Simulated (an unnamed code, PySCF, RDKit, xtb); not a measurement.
# Solving CHP, step by step, part 2 of 2

Given the formula CHP and nothing else, which arrangement of the atoms is the most stable in the gas at 200 K, and what are its properties?

xtb, the unnamed code and PySCF; isolated molecules. Earlier steps stand in the parts before.

### 14 Electronic excitations (TD-B3LYP/def2-SVPD)

An in-house driver calls PySCF's response routines at TD-B3LYP/def2-SVPD; it has no typed input.

The program printed:

```text
coarse grid: 3336 points
cycle   1  E = -379.8071664908  dE =  9.880e-02  |g| = 3.138e-01  |ddm| = 2.276e+00
cycle   2  E = -379.6540601627  dE =  1.531e-01  |g| = 7.358e-01  |ddm| = 8.950e-01
cycle   3  E = -379.8291720364  dE = -1.751e-01  |g| = 1.296e-01  |ddm| = 7.338e-01
cycle   4  E = -379.8349016503  dE = -5.730e-03  |g| = 1.201e-02  |ddm| = 1.484e-01
cycle   5  E = -379.8349480199  dE = -4.637e-05  |g| = 1.897e-03  |ddm| = 2.282e-02
cycle   6  E = -379.8349493726  dE = -1.353e-06  |g| = 5.874e-05  |ddm| = 2.422e-03
final grid: 28512 points
cycle   7  E = -379.8801101260  dE = -4.431e-06  |g| = 1.375e-03  |ddm| = 1.871e-02
cycle   8  E = -379.8801079690  dE =  2.157e-06  |g| = 3.014e-03  |ddm| = 3.984e-03
cycle   9  E = -379.8801105019  dE = -2.533e-06  |g| = 6.771e-04  |ddm| = 2.917e-03
cycle  10  E = -379.8801106631  dE = -1.612e-07  |g| = 3.281e-05  |ddm| = 7.894e-04
cycle  11  E = -379.8801106635  dE = -3.543e-10  |g| = 1.016e-05  |ddm| = 5.987e-05
converged SCF energy = -379.8801106635

Static polarisability (au): isotropic 33.468, principal 27.420 27.420 45.564

Singlet excitations
state   eV       nm        f      main configurations
  1   4.5971    269.7   0.00000   H->L+1 0.44, H-1->L 0.44
  2   4.8841    253.9   0.00000   H->L+1 0.29, H-1->L 0.29, H-1->L+1 0.21
  3   4.8841    253.9   0.00000   H->L 0.29, H-1->L+1 0.29, H-1->L 0.21
  4   7.3990    167.6   0.01065   H-2->L 0.89
  5   7.3990    167.6   0.01065   H-2->L+1 0.89
  6   7.7472    160.0   0.11135   H-1->L+2 0.90
  7   7.7472    160.0   0.11135   H->L+2 0.90
  8   7.9338    156.3   0.49813   H->L 0.38, H-1->L+1 0.38

Triplet excitations (Tamm-Dancoff, eV): 3.4863 3.9172 3.9173
```

The roots found:

| excited state | energy (eV) | strength |
| --- | --- | --- |
| 1 | 4.597 | 0.0000 |
| 2 | 4.884 | 0.0000 |
| 3 | 4.884 | 0.0000 |
| 4 | 7.399 | 0.0106 |
| 5 | 7.399 | 0.0106 |
| 6 | 7.747 | 0.1114 |
| 7 | 7.747 | 0.1114 |
| 8 | 7.934 | 0.4981 |

### 15 NMR shieldings (GIAO PBE0/pcSseg-1)

An in-house driver calls PySCF's response routines at GIAO PBE0/pcSseg-1; it has no typed input.

The program printed:

```text
coarse grid: 3336 points
cycle   1  E = -379.7614651888  dE =  1.015e-01  |g| = 2.722e-01  |ddm| = 1.717e+00
cycle   2  E = -379.6876256638  dE =  7.384e-02  |g| = 5.443e-01  |ddm| = 6.216e-01
cycle   3  E = -379.7757821454  dE = -8.816e-02  |g| = 1.238e-01  |ddm| = 5.202e-01
cycle   4  E = -379.7806896272  dE = -4.907e-03  |g| = 1.181e-02  |ddm| = 1.082e-01
cycle   5  E = -379.7807255641  dE = -3.594e-05  |g| = 1.803e-03  |ddm| = 1.429e-02
cycle   6  E = -379.7807259616  dE = -3.974e-07  |g| = 1.547e-04  |ddm| = 1.240e-03
final grid: 28512 points
cycle   7  E = -379.7932028417  dE =  3.766e-09  |g| = 5.345e-03  |ddm| = 9.543e-03
cycle   8  E = -379.7931505579  dE =  5.228e-05  |g| = 1.420e-02  |ddm| = 1.394e-02
cycle   9  E = -379.7932109239  dE = -6.037e-05  |g| = 3.466e-04  |ddm| = 1.098e-02
cycle  10  E = -379.7932109686  dE = -4.474e-08  |g| = 4.571e-05  |ddm| = 5.062e-04
cycle  11  E = -379.7932109692  dE = -5.837e-10  |g| = 1.389e-05  |ddm| = 6.109e-05
converged SCF energy = -379.7932109692

GIAO shielding tensors (ppm)
atom      isotropic    diamagn.    paramagn.     s11        s22        s33       span
  0 C       17.109     265.269    -248.160   -114.877   -114.877    281.082    395.959
  1 P      321.723     969.254    -647.532     -1.487     -1.487    968.142    969.629
  2 H       29.515      30.956      -1.440     23.357     23.357     41.832     18.474
```

Isotropic shieldings, averaged over atoms that the bond graph makes equivalent (absolute, not shifts):

| atoms | shielding (ppm) |
| --- | --- |
| C1 | 17.1 |
| P2 | 321.7 |
| H3 | 29.52 |

### 16 The cation at the same geometry (PBE0/def2-TZVPD)

Input file input.yaml:

```yaml
crystal:
  periodic: [false, false, false]
  atoms:
    - {symbol: C, position_ang: [0.000000, 0.000000, -0.153910]}
    - {symbol: P, position_ang: [0.000000, 0.000000, 1.378975]}
    - {symbol: H, position_ang: [0.000000, 0.000000, -1.225065]}
basis:
  gaussian: {orbitals: def2-TZVPD}
total_charge: 1
magnetization: {spin_polarized: true, initial_magnetization: 1}
hamiltonian: {xc: {name: PBE0}}
```

Run with:

```console
$ dft run input.yaml --threads 1 --pin off --max-ram 2610MiB --events-out events.jsonl --progress --plain --runs-dir runs
```

The program printed:

```text
Warning: RAYON_NUM_THREADS=1 ignored (pool sized by the plan → 1); use --threads N
[... 2 set-up lines as earlier in the session ...]
  parameter a = 0.25
  parameter kappa = 0.804
  parameter beta = 0.06672455060314922
  exchange = (1 - a)*pbe_x(kappa = kappa, mu = beta*pi^2/3) + a*exact_x
  correlation = pbe_c(beta = beta)
517 factors; their error is unknown
mean field evaluation 1: about -10302.2608 eV, gradient 6.4e1 eV
mean field evaluation 2: about -10228.1187 eV, gradient 1.0e2 eV
mean field evaluation 4: about -10323.9583 eV, gradient 1.4e1 eV
mean field evaluation 8: about -10325.1959 eV, gradient 1.3e-1 eV
mean field evaluation 16: about -10325.2213 eV, gradient 3.0e-3 eV
mean field evaluation 32: about -10325.1914 eV, gradient 1.2e0 eV
mean field -10325.22131406 eV, -379.4448846053 hartree, gradient 1.9e-5 eV, S^2 0.754436; 3 other end points of the search recorded, 0 dependent functions left out
reference -10325.22133599 eV, -379.4448854113 hartree; 11, 10 occupied and 78, 79 virtual orbitals, 517 factors
Total energy: -10325.22133599 eV, -379.4448854113 hartree
```

Wall time 4.2 s (1 thread of Arm Neoverse V1, shared host).

Difference from the parent: 10.66 eV.

### 17 The anion at the same geometry (PBE0/def2-TZVPD)

Input file input.yaml:

```yaml
crystal:
  periodic: [false, false, false]
  atoms:
    - {symbol: C, position_ang: [0.000000, 0.000000, -0.153910]}
    - {symbol: P, position_ang: [0.000000, 0.000000, 1.378975]}
    - {symbol: H, position_ang: [0.000000, 0.000000, -1.225065]}
basis:
  gaussian:
    orbitals: def2-TZVPD
total_charge: -1
magnetization:
  spin_polarized: true
  initial_magnetization: 1
hamiltonian:
  xc: {name: PBE0}
scf:
  lower_state_search: off
```

Run with:

```console
$ dft run input.yaml --threads 1 --pin off --max-ram 2610MiB --events-out events.jsonl --progress --plain --runs-dir runs
```

The program printed, cut to the lines that bear on the results:

```text
Warning: RAYON_NUM_THREADS=1 ignored (pool sized by the plan → 1); use --threads N
[... 2 set-up lines as earlier in the session ...]
[...]
517 factors; their error is unknown
[...]
mean field -10335.18215678 eV, -379.8109388234 hartree, gradient 6.6e-6 eV, S^2 0.756263; 0 other end points of the search recorded, 0 dependent functions left out
reference -10335.18217911 eV, -379.8109396443 hartree; 12, 11 occupied and 77, 78 virtual orbitals, 517 factors
Total energy: -10335.18217911 eV, -379.8109396443 hartree
Checks for a lower state left out: stability, starts, cluster_reference, orbital_swaps, neighbouring_geometries, increment
```

Wall time 1.1 s (1 thread of Arm Neoverse V1, shared host).

Parent less the species with the added electron: -0.70 eV. The extra electron isn't bound at this geometry, so the number measures the basis, not the molecule.

### 18 The triplet at the same geometry (PBE0/def2-TZVPD)

Input file input.yaml:

```yaml
basis:
  gaussian: {orbitals: def2-TZVPD}
crystal:
  periodic: [false, false, false]
  atoms:
    - {symbol: C, position_ang: [0.000000, 0.000000, -0.153910]}
    - {symbol: P, position_ang: [0.000000, 0.000000, 1.378975]}
    - {symbol: H, position_ang: [0.000000, 0.000000, -1.225065]}
total_charge: 0
magnetization: {spin_polarized: true, initial_magnetization: 2}
hamiltonian: {xc: pbe0}
```

Run with:

```console
$ dft run input.yaml --threads 1 --pin off --max-ram 2610MiB --events-out events.jsonl --progress --plain --runs-dir runs
```

The program printed, cut to the lines that bear on the results:

```text
Warning: RAYON_NUM_THREADS=1 ignored (pool sized by the plan → 1); use --threads N
[... 7 set-up lines as earlier in the session ...]
517 factors; their error is unknown
mean field evaluation 1: about -10328.6203 eV, gradient 2.7e1 eV
mean field evaluation 2: about -10323.4733 eV, gradient 3.8e1 eV
mean field evaluation 4: about -10332.3361 eV, gradient 1.4e0 eV
mean field evaluation 8: about -10332.3725 eV, gradient 5.3e-2 eV
mean field evaluation 16: about -10332.3726 eV, gradient 1.5e-5 eV
mean field -10332.37258499 eV, -379.7076889649 hartree, gradient 1.5e-5 eV, S^2 2.012792; 1 other end points of the search recorded, 0 dependent functions left out
reference -10332.37260770 eV, -379.7076897994 hartree; 12, 10 occupied and 77, 79 virtual orbitals, 517 factors
Total energy: -10332.37260770 eV, -379.7076897994 hartree
```

Wall time 1.9 s (1 thread of Arm Neoverse V1, shared host).

It lies 3.51 eV above the singlet.

### 19 Stability of the closed-shell solution (PBE0/def2-SVP)

Input file input.py:

```python
from pyscf import gto, dft

mol = gto.M(
    atom='C 0.000000 0.000000 -0.153910; P 0.000000 0.000000 1.378975; H 0.000000 0.000000 -1.225065',
    basis='def2-svp',
    charge=0,
    verbose=3,
    max_memory=1860,
    spin=0,
)

myscf = dft.RKS(mol)
myscf.xc = 'pbe0'
myscf = myscf.density_fit(auxbasis='def2-universal-jkfit')
myscf.grids.level = 3
myscf.max_cycle = 100
myscf.kernel()
if not myscf.converged:
    myscf = myscf.newton().run(myscf.mo_coeff, myscf.mo_occ)

etot = myscf.e_tot
print('Final energy', etot)
mo_i, mo_e, stable_i, stable_e = myscf.stability(internal=True, external=True, return_status=True)
print('stable: internal', stable_i, 'external', stable_e)
```

Run with:

```console
$ OMP_NUM_THREADS=1 python input.py
```

The program printed:

```text
converged SCF energy = -379.675384629432
Final energy -379.67538462943173
<class 'pyscf.df.df_jk.DFRKS'> wavefunction is stable in the internal stability analysis
<class 'pyscf.df.df_jk.DFRKS'> wavefunction is stable in the real -> complex stability analysis
<class 'pyscf.df.df_jk.DFRKS'> wavefunction is stable in the RHF/RKS -> UHF/UKS stability analysis
stable: internal True external True
```

### 20 Outcome

This closing draws on all 2 parts.

```
                                                     quantity                                                                  value
                                       lowest structure found                                                      C#P, singlet, C∞v
                                                next finalist                                C#P, triplet, 68.7 kcal/mol higher in G
                    share at equilibrium, among the finalists                                                                100.0 %
                                                       funnel  4 starts, 1 minima at GFN2-xTB, 2 screening runs, 2 relaxed, 2 ranked
harmonic wavenumbers, lowest and highest (B3LYP-D4/def2-TZVP)                                                      724 and 3354 cm⁻¹
                          rotational constants, same geometry                                                            0.6743 cm⁻¹
                              dipole moment (PBE0/def2-TZVPD)                                                                 0.38 D
                                HOMO energy (PBE0/def2-TZVPD)                                                               -8.15 eV
                                LUMO energy (PBE0/def2-TZVPD)                                                               -1.44 eV
                              HOMO–LUMO gap (PBE0/def2-TZVPD)                                                                6.71 eV
                       lowest excitation (TD-B3LYP/def2-SVPD)                                                    4.60 eV (f = 0.000)
          lowest triplet excitation, same level, Tamm-Dancoff                                                                3.49 eV
                                   vertical ionisation energy                                                               10.66 eV
                                   vertical electron affinity                     -0.70 eV (unbound: the value depends on the basis)
                                vertical triplet less singlet                                                               +3.51 eV
```

In words: The lowest structure found is `C#P`. A large T1 diagnostic among the finalists warns that one reference determinant may not suffice. It concerns: the finalist C#P (triplet). The search is not exhaustive (a finite list of starts, one conformer a finalist), so a lower isomer can't be ruled out.
